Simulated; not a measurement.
Pulling on the C1–H3 bond in C2H2 (SMILES C#C) (multiplicity 1 held, fragments rigid). Energies count from the point at 1.063 Å.
Geometry at that point (charge 0, multiplicity 1):
```json
[
 {"atom": "C", "x (Å)": "0.0000", "y (Å)": "0.0000", "z (Å)": "-0.5984"},
 {"atom": "C", "x (Å)": "0.0000", "y (Å)": "0.0000", "z (Å)": "0.5984"},
 {"atom": "H", "x (Å)": "0.0000", "y (Å)": "0.0000", "z (Å)": "-1.6611"},
 {"atom": "H", "x (Å)": "0.0000", "y (Å)": "0.0000", "z (Å)": "1.6611"}
]
```

Signs of static correlation in cc-pVDZ, from runs.

```
R (Å)  T1 of restricted CCSD  ⟨S²⟩ of UHF  largest double amplitude of restricted CCSD
-----  ---------------------  -----------  -------------------------------------------
0.850                  0.012        0.000                                        0.100
0.956                  0.012        0.000                                        0.099
1.063                  0.012        0.000                                        0.099
1.169                  0.012        0.000                                        0.098
1.275                  0.012        0.000                                        0.098
1.435                  0.013        0.000                                        0.098
1.594                  0.014        0.068                                        0.127
1.860                  0.018        0.807                                        0.214
2.125                  0.024        1.116                                        0.319
2.444                  0.036        1.264                                          ___
2.869                    ___        1.327                                        0.647
3.401                  0.065        1.345                                        0.812
```

Fill in the missing entries.


- 2.444, largest double amplitude of restricted CCSD: 0.461
- 2.869, T1 of restricted CCSD: 0.052

Doubts at one or more of the structures used: a restricted determinant that unrestricted orbitals would lower (R-CCSD(T)/cc-pVDZ); other coupled-cluster roots lie near (R-CCSD(T)/cc-pVDZ); T1 above 0.05 (R-CCSD(T)/cc-pVDZ, U-CCSD(T)/cc-pVDZ); a spin-contaminated determinant (U-CCSD(T)/cc-pVDZ); the program's own flag: large difference (U-CCSD(T)/cc-pVDZ).
